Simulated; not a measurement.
Born–Oppenheimer molecular dynamics of BH3O (5 atoms, charge 0, multiplicity 1). It starts from a relaxed structure.

The calculation used an electronic-structure code, RKS PBE/def2-TZVP.

```json
{
  "ensemble": "NVE (velocity Verlet)",
  "time step": "0.5 fs",
  "steps asked": "150",
  "starting velocities drawn for": "1000 K",
  "seed": "206546"
}
```

First frame:

```xyz
5
Properties=species:S:1:pos:R:3
B -0.017 -0.023 0.003
O 0.004 -0.115 1.359
H -0.885 -0.177 1.748
H 1.052 0.057 -0.543
H -1.064 -0.023 -0.599
```

(1) What does the run give?

(2) What happens to the structure?

(3) How do temperature and energy run in time?

## Answers

(1) All steps were run.

| Property | Result |
| --- | --- |
| steps done | 150 |
| time covered | 75 fs |
| mean temperature over the second half | 474 K |
| spread of the potential energy over the second half | 8.8 meV per atom |
| mean potential energy of the second half above the start | 41.0 meV per atom |

The conserved energy stayed within 0.33 meV per atom of its start (net change 0.21 meV per atom), so the integration is sound. Over the second half the temperature averaged 0.47 of the 1000 K drawn at the start: a run that starts near a minimum puts about half its kinetic energy into the potential. A run of 0.075 ps of so small a system gives no equilibrium averages.

(2) The same pairs are bonded in the first frame and the last. Pairs count as bonded within 1.25 times the sum of covalent radii (0.12 Å more for H–H). This is one draw of velocities; another would differ in detail.

(3) 
| time (fs) | T (K) | potential energy less start (eV) | conserved less start (meV/atom) |
| --- | --- | --- | --- |
| 0 | 1000 | 0.000 | 0.00 |
| 2.5 | 708 | 0.114 | 0.22 |
| 5 | 406 | 0.231 | 0.13 |
| 7.5 | 162 | 0.326 | 0.24 |
| 10 | 141 | 0.334 | 0.25 |
| 12.5 | 433 | 0.221 | 0.17 |
| 15 | 704 | 0.115 | 0.13 |
| 17.5 | 748 | 0.098 | 0.10 |
| 20 | 670 | 0.129 | 0.20 |
| 22.5 | 580 | 0.163 | 0.07 |
| 25 | 270 | 0.285 | 0.33 |
| 27.5 | 336 | 0.258 | 0.11 |
| 30 | 325 | 0.263 | 0.24 |
| 32.5 | 480 | 0.202 | 0.15 |
| 35 | 680 | 0.124 | 0.08 |
| 37.5 | 613 | 0.151 | 0.21 |
| 40 | 568 | 0.168 | 0.15 |
| 42.5 | 491 | 0.199 | 0.24 |
| 45 | 444 | 0.216 | 0.14 |
| 47.5 | 413 | 0.229 | 0.23 |
| 50 | 477 | 0.203 | 0.10 |
| 52.5 | 446 | 0.216 | 0.23 |
| 55 | 524 | 0.185 | 0.14 |
| 57.5 | 523 | 0.186 | 0.22 |
| 60 | 663 | 0.131 | 0.15 |
| 62.5 | 653 | 0.135 | 0.11 |
| 65 | 461 | 0.210 | 0.25 |
| 67.5 | 398 | 0.234 | 0.09 |
| 70 | 195 | 0.314 | 0.32 |
| 72.5 | 329 | 0.261 | 0.15 |
| 75 | 490 | 0.199 | 0.21 |

Run time: 2.4 min on 1 thread of Arm Neoverse V1, with other jobs on the host, peak memory 0.097 GiB.
